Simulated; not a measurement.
**Counterpoise correction, worked out**

The pair of HCl (SMILES Cl, atoms 1–2) and CS₂ (SMILES S=C=S, atoms 3–5), both closed shells, in one local arrangement (a lower one may exist), relaxed at PBE0-D4/def2-TZVP:

```tsv
atom	x (Å)	y (Å)	z (Å)
Cl1	0.2662	0.2284	-2.5087
H2	-0.2623	-0.2862	-1.4564
S3	1.0433	1.0756	1.7517
C4	0.0006	0.0212	1.3254
S5	-1.0479	-1.0390	0.8879
```

Computed with an electronic-structure code (basis: def2-TZVPPD); correlated methods freeze the cores.

CCSD(T) total energies in eV:

| system | geometry | basis functions | energy |
| --- | --- | --- | --- |
| pair | pair | all | -35207.17470 |
| HCl | as in the pair | all (partner as ghosts) | -12526.32987 |
| CS₂ | as in the pair | all (partner as ghosts) | -22680.78834 |
| HCl | as in the pair | its own | -12526.31870 |
| CS₂ | as in the pair | its own | -22680.77515 |
| HCl | free (PBE0-D4 minimum) | its own | -12526.32009 |
| CS₂ | free (PBE0-D4 minimum) | its own | -22680.77651 |

Task: Work out the interaction energy with and without the counterpoise correction, the superposition error, and the binding energy from the relaxed fragments.

Result: Without correction: -35207.17470 − (-12526.31870) − (-22680.77515) = -0.08085 eV.
With correction (each fragment in the whole basis): -35207.17470 − (-12526.32987) − (-22680.78834) = -0.05649 eV = -1.30 kcal/mol.
The superposition error is the difference, 0.02436 eV, 30 % of the uncorrected value: each fragment borrows its partner's functions.
Deformation from the free shapes: 0.00139 eV for HCl and 0.00136 eV for CS₂.
Binding energy from relaxed fragments: -0.05649 + 0.00139 + 0.00136 = -0.05374 eV = -1.24 kcal/mol (electronic, without zero-point energy; negative means bound). For comparison, the corrected interaction energy by CCSD(T) at an estimated basis limit (MP2 extrapolated from triple and quadruple zeta, plus CCSD(T) − MP2 in triple zeta) is -0.076 eV; triple zeta with the correction binds less.

No T1 diagnostic of these runs exceeds 0.021.

For scale, one of the runs: CCSD(T)/def2-TZVPPD, 207 basis functions, launched by `dft run in.yaml --threads 4 --pin off --events-out ev --progress --plain --max-ram 9574MiB`. The run took 10 s on 4 CPU threads of an Intel Xeon 6975P-C (shared host), with 2.6 GiB of host memory at its peak.
